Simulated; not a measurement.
`C#CCCF` + H₂S → `C#CCCS` + H–F at 500 K and 1 bar (substitution at a C–F bond).

Gas-phase electronic energies from the program, PBE0-D4/def2-TZVP geometries. CBS: MP2 limit from def2 TZ/QZ plus the TZ coupled-cluster correction, frozen cores. This one scheme is used for every species. One conformer a species, not always the lowest.

```csv
species,CCSD(T)/CBS energy (Eh),H − E (kJ/mol),S (J/(mol·K))
`C#CCCF`,-254.93558,242.7,362.5
H₂S,-398.97279,57.0,224.0
`C#CCCS`,-553.52820,266.1,388.1
H–F,-100.39570,39.4,188.7
```

H − E and S are ideal-gas, rigid-rotor, harmonic terms from PBE0-D4/def2-TZVP, for one conformer and one mirror image of each species. 1 Eh = 2625.50 kJ/mol, R = 8.31446 J/(mol·K).

Problem. By hand: ΔE, ΔH, ΔS and ΔG.

Solution. ΔE = (-553.52820) + (-100.39570) − (-254.93558) − (-398.97279) = -0.01553 Eh = -40.8 kJ/mol. Δ(H − E) = 266.1 + 39.4 − 242.7 − 57.0 = 5.8, so ΔH = -35.0 kJ/mol. ΔS = 388.1 + 188.7 − 362.5 − 224.0 = -9.7 J/(mol·K). ΔG = -35.0 − 500 × (-9.7)/1000 = -30.1 kJ/mol.

Problem. By hand: the equilibrium constant, and the temperature at which ΔG would vanish if ΔH and ΔS stayed fixed.

Solution. log₁₀ K = −ΔG/(RT ln 10) = 3.1. ΔG = 0 at ΔH/ΔS = 3608 K, far beyond where these terms or the molecules hold.

The number of gas molecules stays the same, so ΔS is small and ΔH decides. A doubt of 5 kJ/mol in ΔE shifts log₁₀ K by 0.5 here. Other conformers and mirror images would add mixing entropy, several J/(mol·K) or more a flexible species. These are equilibria of isolated gas molecules and say nothing of rates. Largest T1 diagnostic: 0.011 (customary marks: 0.02 for closed shells, 0.045 for open ones).

Wall-clock times of runs on species here (2 to 11 atoms): PBE0-D4/def2-TZVP relaxation (4 runs), 0.6 to 28 s each; PBE0-D4/def2-TZVP vibrational analysis (4 runs), 1.2 s to 2.4 min each. They ran on 2 to 4 threads (processor not recorded). The program was a development build.
